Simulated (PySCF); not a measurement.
Molecule: `C=C[N+]#[C-]`, C3H3N.

Molfile (atoms numbered from 1):
```
C3H3N
     RDKit          3D

  7  6  0  0  0  0  0  0  0  0999 V2000
    0.2448   -0.1703    2.4830 C   0  0  0  0  0  0  0  0  0  0  0  0
    0.1816    0.0890    1.3367 N   0  0  0  0  0  0  0  0  0  0  0  0
    0.1209    0.4415    0.0119 C   0  0  0  0  0  0  0  0  0  0  0  0
   -0.1827   -0.4179   -0.9634 C   0  0  0  0  0  0  0  0  0  0  0  0
    0.3425    1.4948   -0.1875 H   0  0  0  0  0  0  0  0  0  0  0  0
   -0.2137   -0.0727   -1.9977 H   0  0  0  0  0  0  0  0  0  0  0  0
   -0.4017   -1.4665   -0.7515 H   0  0  0  0  0  0  0  0  0  0  0  0
  1  2  3  0
  2  3  1  0
  3  4  2  0
  3  5  1  0
  4  6  1  0
  4  7  1  0
M  CHG  2   1  -1   2   1
M  END
```

Geometry PBE0-D3(BJ)/def2-SVP throughout; GIAO in PySCF 2.14, gas phase, one conformer, non-relativistic; equivalent atoms averaged; functional PBE0.

(1) How do the shifts δ (against TMS, NH3 at the same level) depend on the basis set? (ppm; last column core-seconds on shared hosts with different chips, so compare them loosely)

(2) Which nucleus moves most, in ppm?

(3) Taking the largest basis, pcSseg-2 (186 functions), as the yardstick, rank the others by their worst heavy-atom deviation.

Results:

(1) 
```
    basis set  functions     C1     C4     C3     N2    H5    H7    H6  core-s
       STO-3G         23  176.6  108.9  104.6  109.0  6.09  5.98  5.97     1.2
        6-31G         42  176.3  120.6  118.7  179.5  6.49  6.14  5.79     2.3
     pcSseg-0         42  200.0  136.9  133.0  208.8  6.36  6.34  5.88     1.5
       6-31G*         62  175.5  117.4  115.9  171.3  5.91  5.59  5.29     2.9
     def2-SVP         71  183.3  121.3  119.1  187.3  5.78  5.73  5.36     3.1
      cc-pVDZ         71  183.6  121.3  120.8  190.3  5.95  5.75  5.43     2.4
     pcSseg-1         83  195.6  128.9  127.3  204.7  6.00  5.90  5.55     4.9
  aug-cc-pVDZ        119  182.6  120.4  120.3  187.4  6.24  5.86  5.61     4.1
6-311+G(2d,p)        126  188.5  126.1  125.1  198.3  6.11  5.80  5.44     5.8
    def2-TZVP        142  191.2  126.9  126.0  202.7  6.09  5.77  5.47     7.1
      cc-pVTZ        162  190.1  126.1  125.2  201.2  6.08  5.76  5.49     6.4
     IGLO-III        170  194.2  130.3  129.1  202.7  6.12  5.77  5.47     6.7
     pcSseg-2        186  196.6  131.4  130.2  204.7  6.08  5.80  5.50      11
```

(2) N2 (isocyanide nitrogen): from 109.0 ppm with STO-3G to 208.8 ppm with pcSseg-0. The smallest spread is 0.69 ppm, at H6. Proton shifts span only some 12 ppm, so a few tenths of a ppm matter as much there as several ppm in carbon.

(3) IGLO-III 2.4 ppm (170 functions), pcSseg-1 2.9 ppm (83 functions), def2-TZVP 5.4 ppm (142 functions), pcSseg-0 5.5 ppm (42 functions), cc-pVTZ 6.5 ppm (162 functions), 6-311+G(2d,p) 8.1 ppm (126 functions), cc-pVDZ 14.4 ppm (71 functions), aug-cc-pVDZ 17.3 ppm (119 functions), def2-SVP 17.4 ppm (71 functions), 6-31G 25.2 ppm (42 functions), 6-31G* 33.4 ppm (62 functions), STO-3G 95.7 ppm (23 functions).

A small basis that lands close on one nucleus may do so by chance; judge by the trend and by all nuclei.

Hardware for the timed runs behind this: one thread of various Arm Neoverse and Intel Xeon processors. The machines were shared with other jobs.
